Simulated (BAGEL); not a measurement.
# ROHF/6-31G(d) (density fitting with qzvpp-jkfit, spherical functions) run of Si3H7 (SMILES [SiH2][SiH2][SiH3])

Aim: the vertical doublet–quartet gap of Si3H7 at ROHF/6-31G* (density fitting with qzvpp-jkfit, spherical functions), from 2 runs. 

Program for the calculation: BAGEL 1.2.2.

5 further runs of the same task are left out: 2 that didn't finish, 3 set aside as unsound or not needed.

## Step 1: Starting point

The species is Si3H7 (10 atoms), meant as a doublet with charge 0. As SMILES, `[SiH2][SiH2][SiH3]`. The shape is that of a PBE0-D4/def2-TZVP optimisation. This is one conformer, not always the lowest.

Bond lengths: Si1–Si2 2.323 Å, Si2–Si3 2.338 Å, Si1–H4 1.489 Å, Si1–H5 1.489 Å, Si2–H6 1.489 Å, Si2–H7 1.493 Å, Si3–H8 1.488 Å, Si3–H9 1.487 Å, Si3–H10 1.488 Å. Some angles: Si1–Si2–Si3 108.9°, Si1–Si2–H6 108.4°, Si1–Si2–H7 112.1°, Si3–Si2–H6 109.9°, Si3–Si2–H7 109.6°, Si2–Si1–H4 113.9°, Si2–Si1–H5 115.7°, Si2–Si3–H8 109.7°, Si2–Si3–H9 109.8°, Si2–Si3–H10 111.0°.

## Step 2: The energy at ROHF/6-31G(d) (density fitting with qzvpp-jkfit, spherical functions)

input.json reads:

```json
{ "bagel" : [

{
  "title" : "molecule",
  "basis" : "6-31gs.json",
  "df_basis" : "qzvpp-jkfit",
  "angstrom" : true,
  "geometry" : [
    { "atom" : "Si", "xyz" : [      -1.914100,       0.637600,      -0.650400 ] },
    { "atom" : "Si", "xyz" : [       0.391800,       0.734600,      -0.386600 ] },
    { "atom" : "Si", "xyz" : [       1.064800,      -0.991500,       1.040200 ] },
    { "atom" : "H", "xyz" : [      -2.414000,      -0.693000,      -1.092500 ] },
    { "atom" : "H", "xyz" : [      -2.513200,       1.711700,      -1.489400 ] },
    { "atom" : "H", "xyz" : [       0.742300,       2.052500,       0.211800 ] },
    { "atom" : "H", "xyz" : [       1.110800,       0.616000,      -1.689200 ] },
    { "atom" : "H", "xyz" : [       0.654400,      -2.303100,       0.470600 ] },
    { "atom" : "H", "xyz" : [       0.418800,      -0.826600,       2.369500 ] },
    { "atom" : "H", "xyz" : [       2.541700,      -0.989400,       1.218900 ] }
  ]
},

{ "title" : "rohf", "nopen" : 1 },

{ "title" : "print", "file" : "orbitals.molden", "orbitals" : true }

]}
```

The basis set 6-31G* is read from a file made from the Basis Set Exchange's data (not shown).

Run with:

```bash
$ BAGEL_NUM_THREADS=1 BAGEL input.json > input.out
```

What it wrote:

```text
* using 1 threads per process

  ===============================================================
  ===============================================================

  *** Geometry ***

  { "atom" : "Si", "xyz" : [     -3.617125,      1.204889,     -1.229078 ] },
  { "atom" : "Si", "xyz" : [      0.740395,      1.388193,     -0.730568 ] },
  { "atom" : "Si", "xyz" : [      2.012180,     -1.873663,      1.965693 ] },
  { "atom" : "H", "xyz" : [     -4.561799,     -1.309580,     -2.064526 ] },
  { "atom" : "H", "xyz" : [     -4.749260,      3.234644,     -2.814558 ] },
  { "atom" : "H", "xyz" : [      1.402744,      3.878663,      0.400244 ] },
  { "atom" : "H", "xyz" : [      2.099108,      1.164071,     -3.192125 ] },
  { "atom" : "H", "xyz" : [      1.236637,     -4.352228,      0.889305 ] },
  { "atom" : "H", "xyz" : [      0.791417,     -1.562048,      4.477706 ] },
  { "atom" : "H", "xyz" : [      4.803117,     -1.869695,      2.303387 ] },

  Number of auxiliary basis functions:      510

  Since a DF basis is specified, we compute 2- and 3-index integrals:
    o Being stored without compression. Storage requirement is 0.019 GB

  Number of basis functions:       68
  Number of electrons      :       49

    * METHOD: MOLECULE                             0.27

  *** Open-shell HF ***

  === Nuclear Repulsion ===
   183.5408413462

      * DIIS with orbital gradients will be used.

  === ROHF iteration (6-31gs.json) ===
      0       -870.70178558          0.01723619           0.12
      1       -870.75859028          0.00551392           0.11
      2       -870.76462912          0.00191943           0.11
      3       -870.76571267          0.00056554           0.11
      4       -870.76589520          0.00023474           0.11
      5       -870.76593714          0.00005120           0.11
      6       -870.76596740          0.00001351           0.11
      7       -870.76597323          0.00000466           0.11
      8       -870.76597462          0.00000191           0.11
      9       -870.76597479          0.00000048           0.11
     10       -870.76597487          0.00000015           0.12
     11       -870.76597488          0.00000006           0.12
     12       -870.76597488          0.00000002           0.12
     13       -870.76597487          0.00000001           0.11
    * SCF iteration converged.

    * S^2 (ROHF) is 0.7500

    * Permanent dipole moment:
           (   -0.064435,    -0.022315,    -0.020194) a.u.

    * METHOD: ROHF                                 1.73

    * METHOD: PRINT                                0.01

  ===============================================================
```

Run time: 2.1 s. Hardware: 1 thread of Arm Neoverse V1, shared host; peak memory 0.11 GiB.

## Step 3: The quartet

input.json reads:

```json
{ "bagel" : [

{
  "title" : "molecule",
  "basis" : "6-31gs.json",
  "df_basis" : "qzvpp-jkfit",
  "angstrom" : "true",
  "geometry" : [
    { "atom" : "Si", "xyz" : [   -1.914100,    0.637600,   -0.650400 ] },
    { "atom" : "Si", "xyz" : [    0.391800,    0.734600,   -0.386600 ] },
    { "atom" : "Si", "xyz" : [    1.064800,   -0.991500,    1.040200 ] },
    { "atom" : "H", "xyz" : [   -2.414000,   -0.693000,   -1.092500 ] },
    { "atom" : "H", "xyz" : [   -2.513200,    1.711700,   -1.489400 ] },
    { "atom" : "H", "xyz" : [    0.742300,    2.052500,    0.211800 ] },
    { "atom" : "H", "xyz" : [    1.110800,    0.616000,   -1.689200 ] },
    { "atom" : "H", "xyz" : [    0.654400,   -2.303100,    0.470600 ] },
    { "atom" : "H", "xyz" : [    0.418800,   -0.826600,    2.369500 ] },
    { "atom" : "H", "xyz" : [    2.541700,   -0.989400,    1.218900 ] }
  ]
},
{
  "title" : "rohf",
  "nopen" : 3
},
{
  "title" : "print",
  "file" : "orbitals.molden",
  "orbitals" : "true"
}

]}
```

The basis set 6-31G* is read from a file made from the Basis Set Exchange's data (not shown).

Run with:

```bash
$ BAGEL_NUM_THREADS=1 BAGEL input.json > input.out
```

What it wrote:

```text
* using 1 threads per process

  ===============================================================
  ===============================================================

  *** Geometry ***

  { "atom" : "Si", "xyz" : [     -3.617125,      1.204889,     -1.229078 ] },
  { "atom" : "Si", "xyz" : [      0.740395,      1.388193,     -0.730568 ] },
  { "atom" : "Si", "xyz" : [      2.012180,     -1.873663,      1.965693 ] },
  { "atom" : "H", "xyz" : [     -4.561799,     -1.309580,     -2.064526 ] },
  { "atom" : "H", "xyz" : [     -4.749260,      3.234644,     -2.814558 ] },
  { "atom" : "H", "xyz" : [      1.402744,      3.878663,      0.400244 ] },
  { "atom" : "H", "xyz" : [      2.099108,      1.164071,     -3.192125 ] },
  { "atom" : "H", "xyz" : [      1.236637,     -4.352228,      0.889305 ] },
  { "atom" : "H", "xyz" : [      0.791417,     -1.562048,      4.477706 ] },
  { "atom" : "H", "xyz" : [      4.803117,     -1.869695,      2.303387 ] },

  Number of auxiliary basis functions:      510

  Since a DF basis is specified, we compute 2- and 3-index integrals:
    o Being stored without compression. Storage requirement is 0.019 GB

  Number of basis functions:       68
  Number of electrons      :       49

    * METHOD: MOLECULE                             0.27

  *** Open-shell HF ***

  === Nuclear Repulsion ===
   183.5408413462

      * DIIS with orbital gradients will be used.

  === ROHF iteration (6-31gs.json) ===
      0       -870.43782293          0.01660033           0.12
      1       -870.50471249          0.00636875           0.12
      2       -870.51503554          0.00219907           0.12
      3       -870.51800701          0.00118510           0.12
      4       -870.51946603          0.00049538           0.11
      5       -870.52028464          0.00021070           0.12
      6       -870.52056344          0.00013304           0.11
      7       -870.52067178          0.00008199           0.11
      8       -870.52072027          0.00004698           0.12
      9       -870.52073170          0.00003614           0.12
     10       -870.52073301          0.00003264           0.11
     11       -870.52073471          0.00002941           0.11
     12       -870.52074148          0.00002317           0.12
     13       -870.52074197          0.00001805           0.12
     14       -870.52074058          0.00001413           0.11
     15       -870.52074092          0.00001104           0.11
     16       -870.52074071          0.00000736           0.12
     17       -870.52074054          0.00000417           0.11
     18       -870.52074085          0.00000166           0.11
     19       -870.52074092          0.00000080           0.12
     20       -870.52074085          0.00000044           0.12
     21       -870.52074082          0.00000033           0.12
     22       -870.52074079          0.00000026           0.12
     23       -870.52074077          0.00000017           0.12
     24       -870.52074077          0.00000010           0.11
     25       -870.52074077          0.00000005           0.11
     26       -870.52074078          0.00000003           0.12
     27       -870.52074078          0.00000002           0.12
     28       -870.52074078          0.00000001           0.11
     29       -870.52074079          0.00000001           0.11
    * SCF iteration converged.

    * S^2 (ROHF) is 3.7500

    * Permanent dipole moment:
           (   -0.150492,     0.211692,    -0.145629) a.u.

    * METHOD: ROHF                                 3.61

    * METHOD: PRINT                                0.01

  ===============================================================
```

It took 4.2 s on 1 thread of Arm Neoverse V1, shared host; peak memory 0.11 GiB.

## Step 4: Results

Level: ROHF/6-31G* (density fitting with qzvpp-jkfit, spherical functions).

| quantity | value |
| --- | --- |
| doublet: total energy | -870.76597 Eh |
| doublet: dipole moment | 0.18 D |
| doublet: ⟨S²⟩ | 0.750 |
| quartet: total energy | -870.52074 Eh |
| quartet: dipole moment | 0.76 D |
| quartet: ⟨S²⟩ | 3.750 |
| vertical energy of the quartet above the doublet | 6.673 eV |

What this shows: At this shape the quartet lies 6.67 eV (644 kJ/mol) above the doublet.
